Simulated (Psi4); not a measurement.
# USVWN5/def2-TZVP run of C2H3O (SMILES C[C]=O)

Aim: the vertical doublet–quartet gap of C2H3O at USVWN5/def2-TZVP, from 2 runs. 

Program for the calculation: Psi4 1.11.

3 further runs of the same task are left out: 3 set aside as unsound or not needed.

**1. The system as given**

The species is C2H3O (6 atoms), meant as a doublet with charge 0. SMILES: `C[C]=O`. The coordinates come from a PBE0-D4/def2-TZVP relaxation.

Bond lengths: C1–C2 1.497 Å, C2–O3 1.175 Å, C1–H4 1.091 Å, C1–H5 1.094 Å, C1–H6 1.092 Å. Angles: C1–C2–O3 129.3°, C2–C1–H4 108.7°, C2–C1–H5 111.4°, C2–C1–H6 108.4°, H4–C1–H5 110.6°, H4–C1–H6 107.1°, H5–C1–H6 110.5°.

**2. Energy and gradient at USVWN5/def2-TZVP**

The input, job.dat:

```
memory 1600 mb

molecule m {
  0 2
  C
  C 1 R2
  O 2 R3 1 A3
  H 1 R4 2 A4 3 D4
  H 1 R5 4 A5 2 D5
  H 1 R6 4 A6 5 D6

  R2 = 1.49729
  R3 = 1.175479
  A3 = 129.25863
  R4 = 1.091485
  A4 = 108.65592
  D4 = -123.11505
  R5 = 1.093724
  A5 = 110.61849
  D5 = -122.58171
  R6 = 1.091782
  A6 = 107.07385
  D6 = -120.47984
  units angstrom
  symmetry c1
}

set globals {
  basis                def2-TZVP
  reference            uks
  puream               true
  e_convergence        1e-09
  d_convergence        1e-08
  scf_type             pk
  dft_radial_points    99
  dft_spherical_points 590
  maxiter              200
}

result, w = gradient('scf', dft_functional={"name": "SVWN5", "x_functionals": {"LDA_X": {}}, "c_functionals": {"LDA_C_VWN": {}}}, return_wfn=True)
print_variables()
```

Run with:

```console
$ psi4 -i job.dat -o job.out -n 1
```

job.out:

```text
[...]
  Running in c1 symmetry.
[...]
  Nuclear repulsion =   63.255817401350768
[...]
  Multiplicity = 2
[...]
  Nalpha       = 12
  Nbeta        = 11
[...]
    Number of basis functions: 111
[...]
   @UKS iter   1:  -151.62132723703019   -1.32418e-01   7.91123e-03 DIIS/ADIIS
[...]
   @UKS iter  12:  -151.97319896414493   -7.47491e-12   7.23235e-09 DIIS
[...]
   @S^2 Observed:                7.512576634E-01
[...]
    Orbital Energies [Eh]
    ---------------------
    Alpha Occupied:
       1A    -18.654543     2A     -9.878203     3A     -9.812809
       4A     -1.005344     5A     -0.699390     6A     -0.492781
       7A     -0.428698     8A     -0.426945     9A     -0.422127
      10A     -0.362864    11A     -0.348369    12A     -0.155853
    Alpha Virtual:
      13A     -0.076167    14A      0.020560    15A      0.068695
      16A      0.071099    17A      0.099487    18A      0.122964
      19A      0.169882    20A      0.176728    21A      0.217390
      22A      0.218010    23A      0.257200    24A      0.330880
      25A      0.353379    26A      0.374926    27A      0.379123
[...]
  @UKS Final Energy:  -151.97319896414493
   => Energetics <=
    Nuclear Repulsion Energy =             63.2558174013507681
    One-Electron Energy =                -332.2817560125051841
    Two-Electron Energy =                 136.1898072543250464
    DFT Exchange-Correlation Energy =     -19.1370676073155828
    Empirical Dispersion Energy =           0.0000000000000000
    VV10 Nonlocal Energy =                  0.0000000000000000
    Total Energy =                       -151.9731989641449275
[...]
 Multipole Moments:
 ------------------------------------------------------------------------------------
     Multipole            Electronic (a.u.)      Nuclear  (a.u.)        Total (a.u.)
 ------------------------------------------------------------------------------------
 L = 1.  Multiply by 2.5417464519 to convert [e a0] to [Debye]
 Dipole X            :          0.0027996           -0.0046164           -0.0018167
 Dipole Y            :         -0.7774590            1.0166039            0.2391449
 Dipole Z            :          3.5045719           -4.4665648           -0.9619929
 Magnitude           :                                                    0.9912739
[...]
  -Total Gradient:
     Atom            X                  Y                   Z
    ------   -----------------  -----------------  -----------------
       1       -0.000045164428     0.001248711746    -0.013416568356
       2        0.000065421938    -0.007358705945     0.011708184262
       3       -0.000039500105     0.006515799820    -0.004183867465
       4       -0.004573716395    -0.003596335466     0.001788269111
       5       -0.000100180399     0.006616854187     0.002336474367
       6        0.004693354792    -0.003420049105     0.001761018282
[...]
```

Run time: 24 s. Hardware: 1 thread of Intel Xeon 6975P-C (Granite Rapids), shared host; peak memory 0.59 GiB.

**3. The quartet: the energy at USVWN5/def2-TZVP**

The input, input.in:

```
memory 1.6 GB

molecule molecule1 {
  0 4
  C     -0.150600     0.360900    -0.246200
  C     -0.095300    -0.937800     0.496900
  O      0.811800    -1.439800     1.050900
  H     -0.929700     0.983800     0.196900
  H      0.814100     0.875700    -0.222400
  H     -0.450200     0.157100    -1.276100
  symmetry c1
}

set {
  basis                def2-TZVP
  reference            uks
  puream               true
  e_convergence        1e-09
  d_convergence        1e-08
  scf_type             pk
  dft_radial_points    99
  dft_spherical_points 590
  maxiter              200
}

E, wfn = energy("scf", dft_functional={"name": "SVWN5", "x_functionals": {"LDA_X": {}}, "c_functionals": {"LDA_C_VWN": {}}}, return_wfn=True)
```

Run with:

```console
$ psi4 -n 1 input.in input.out
```

input.out:

```text
[...]
  Running in c1 symmetry.
[...]
  Nuclear repulsion =   63.255822701475459
[...]
  Multiplicity = 4
[...]
  Nalpha       = 13
  Nbeta        = 10
[...]
    Number of basis functions: 111
[...]
   @UKS iter   1:  -151.37383274876592    1.15076e-01   7.68374e-03 DIIS/ADIIS
[...]
   @UKS iter  13:  -151.72824068724213   -6.93490e-12   7.11144e-09 DIIS
[...]
   @S^2 Observed:                3.753626161E+00
[...]
    Orbital Energies [Eh]
    ---------------------
    Alpha Occupied:
       1A    -18.687743     2A     -9.837852     3A     -9.827553
       4A     -1.043751     5A     -0.704648     6A     -0.512568
       7A     -0.459153     8A     -0.437474     9A     -0.433687
      10A     -0.385037    11A     -0.376113    12A     -0.175994
      13A     -0.080962
    Alpha Virtual:
      14A      0.016953    15A      0.062476    16A      0.069196
      17A      0.095871    18A      0.117889    19A      0.169187
      20A      0.172830    21A      0.213218    22A      0.216260
      23A      0.250143    24A      0.327517    25A      0.345861
[...]
  @UKS Final Energy:  -151.72824068724213
   => Energetics <=
    Nuclear Repulsion Energy =             63.2558227014754593
    One-Electron Energy =                -331.9265177166136596
    Two-Electron Energy =                 136.1176500774039937
    DFT Exchange-Correlation Energy =     -19.1751957495079175
    Empirical Dispersion Energy =           0.0000000000000000
    VV10 Nonlocal Energy =                  0.0000000000000000
    Total Energy =                       -151.7282406872421348
[...]
 Multipole Moments:
 ------------------------------------------------------------------------------------
     Multipole            Electronic (a.u.)      Nuclear  (a.u.)        Total (a.u.)
 ------------------------------------------------------------------------------------
 L = 1.  Multiply by 2.5417464519 to convert [e a0] to [Debye]
 Dipole X            :          1.0201187           -1.1462802           -0.1261615
 Dipole Y            :         -2.9773239            3.7120173            0.7346934
 Dipole Z            :          1.9774837           -2.4270709           -0.4495872
 Magnitude           :                                                    0.8705284
[...]
```

Wall time 16 s (1 thread of Intel Xeon 6975P-C (Granite Rapids), shared host); peak memory 0.6 GiB.

**4. Results**

Level: USVWN5/def2-TZVP.

```
                                        quantity          value
                           doublet: total energy  -151.97320 Eh
                          doublet: dipole moment         2.52 D
     doublet: HOMO energy (highest over α and β)       -4.24 eV
      doublet: LUMO energy (lowest over α and β)       -3.01 eV
                                   doublet: ⟨S²⟩          0.751
               doublet: largest force on an atom     0.711 eV/Å
                           quartet: total energy  -151.72824 Eh
                          quartet: dipole moment         2.21 D
     quartet: HOMO energy (highest over α and β)       -2.20 eV
                                   quartet: ⟨S²⟩          3.754
vertical energy of the quartet above the doublet       6.666 eV
```

At this shape the quartet lies 6.67 eV (643 kJ/mol) above the doublet. The largest force (doublet) is 0.71 eV/Å: the shape isn't a stationary point for this species at this level.
